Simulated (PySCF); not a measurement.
Butylamine, C4H11N.
SMILES: `CCCCN`

A linear-response calculation (PySCF, def2-SVPD basis, gas phase, vertical, core orbitals frozen in the response) gave these numbers; the functional is withheld.

Orbital energies (eV): HOMO-3 -10.81, HOMO-2 -10.77, HOMO-1 -10.45, HOMO -8.33, LUMO 1.47, LUMO+1 1.76, LUMO+2 2.07.

```json
{"state": "S1", "E (eV)": "6.34", "f": "0.011", "main configurations (H = HOMO, L = LUMO)": "H→L (56%), H→L+1 (36%)"}
{"state": "S2", "E (eV)": "7.44", "f": "0.013", "main configurations (H = HOMO, L = LUMO)": "H→L+2 (64%), H→L+3 (14%), H→L+5 (11%)"}
{"state": "S3", "E (eV)": "7.55", "f": "0.015", "main configurations (H = HOMO, L = LUMO)": "H→L (31%), H→L+3 (31%), H→L+1 (21%)"}
{"state": "S4", "E (eV)": "8.16", "f": "0.061", "main configurations (H = HOMO, L = LUMO)": "H→L+4 (53%), H→L+3 (12%), H→L+7 (11%)"}
{"state": "S5", "E (eV)": "8.50", "f": "0.0090", "main configurations (H = HOMO, L = LUMO)": "H→L+4 (26%), H→L+1 (25%), H→L+3 (17%)"}
{"state": "S6", "E (eV)": "8.82", "f": "0.0008", "main configurations (H = HOMO, L = LUMO)": "H-1→L (78%), H-1→L+1 (8%)"}
```

Triplets, Tamm–Dancoff:

```csv
state,E (eV),λ (nm),"main configurations (H = HOMO, L = LUMO)"
T1,6.03,205.6,"H→L (50%), H→L+1 (37%)"
T2,7.25,171.0,"H→L+2 (52%), H→L+3 (18%), H→L+5 (13%)"
T3,7.36,168.5,"H→L+3 (32%), H→L (31%), H→L+2 (11%)"
T4,7.93,156.4,"H→L+4 (56%), H→L+7 (12%), H→L+1 (10%)"
```

Vertical ionisation energy by ΔSCF with the same functional: 9.43 eV. Mean static polarisability: 61.0 au.

**Question.** Which of these was used?
A. HF
B. PBE
C. CAM-B3LYP
D. PBE0

**Answer.** C. CAM-B3LYP is range-separated, 19% exact exchange at short range and 65% at long range (ω = 0.33 bohr⁻¹). In this run −ε(HOMO) = 8.33 eV differs from the ΔSCF value by -1.10 eV, and S1 differs from the orbital gap of 9.80 eV by -3.46 eV. The ratio −ε(HOMO)/IP is 0.88. Usual ranges for neutral molecules in this basis: 0.85 to 0.93 with CAM-B3LYP, 0.5 to 0.7 with PBE, 0.7 to 0.83 with PBE0; with Hartree–Fock the ratio is 1 or more (Koopmans' value less the relaxation energy is the ΔSCF value).

Theory: TDDFT CAM-B3LYP/def2-SVPD, vertical, gas phase, core orbitals frozen in the response in PySCF 2.14.0, density-fitted response routines. One conformer (not necessarily the lowest) at the PBE0-D3(BJ)/def2-SVP geometry, without solvent, vibrations or thermal averaging.

The values belong to the conformer `[CH3:1][CH2:2][CH2:3][CH2:4][NH2:5]`: C1–C2–C3–C4 179°, C2–C3–C4–N5 178°, H–N5–C4–C3 64°, H–N5–C4–C3 -179°.

Cost: the TDDFT CAM-B3LYP/def2-SVPD run behind this (16 atoms in its input) took 50 s of wall time on one thread (processor not recorded).
